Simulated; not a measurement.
Reaction: C3H5Cl (SMILES CC(Cl)=C) → C2H2Cl (SMILES C=[C]Cl, doublet) + CH3 (SMILES [CH3], doublet) (the C-C bond breaks)
Each species at its own B3LYP-D3(BJ)/def2-TZVP minimum.

Total energies in hartree. UHF or UKS for unpaired electrons; spin-orbit terms are left out. Correlated methods leave the cores frozen. No relativity. The UHF reference of C2H2Cl (C=[C]Cl, doublet) is spin-contaminated (<S^2> up to 0.21 over the pure value in the sets run).

```tsv
species	HF/cc-pV(T+d)Z	CCSD(T)/cc-pV(T+d)Z	HF/cc-pV(Q+d)Z	CCSD(T)/cc-pV(Q+d)Z	CCSD(T)/cc-pV(D+d)Z	CCSDT(Q)/cc-pV(D+d)Z
1: C3H5Cl (SMILES C=C(C)Cl)	-576.05678	-576.82322	-576.06790	-576.88126	-576.62673	-576.62901
2: C2H2Cl (SMILES [C](Cl)=C, doublet)	-536.36027	-536.89388	-536.36887	-536.93855	-536.74620	-536.74887
3: CH3 (SMILES [CH3], doublet)	-39.57748	-39.76098	-39.58026	-39.77245	-39.71583	-39.71634
```

Question: Work out the bond dissociation energy (enthalpy at 298 K, B3LYP-D3(BJ) rigid-rotor harmonic-oscillator terms) in kcal/mol: take Hartree-Fock from cc-pV(Q+d)Z, extrapolate the CCSD(T) correlation energy as X^-3 (X = 3, 4), and add CCSDT(Q) - CCSD(T) in cc-pV(D+d)Z. The further terms named in the bracket sum to -0.00894 hartree. 1 hartree = 627.51 kcal/mol.

Answer: 
Species 1: correlation (64·(-0.81336) - 27·(-0.76644))/37 = -0.84760; step -0.00228; E1 = -576.06790 + (-0.84760) + (-0.00228) = -576.91778
Species 2: correlation (64·(-0.56968) - 27·(-0.53361))/37 = -0.59600; step -0.00267; E2 = -536.36887 + (-0.59600) + (-0.00267) = -536.96754
Species 3: correlation (64·(-0.19219) - 27·(-0.18350))/37 = -0.19853; step -0.00051; E3 = -39.58026 + (-0.19853) + (-0.00051) = -39.77930
-1·E1 +1·E2 +1·E3 -0.00894 = 0.16200 hartree = 101.7 kcal/mol.
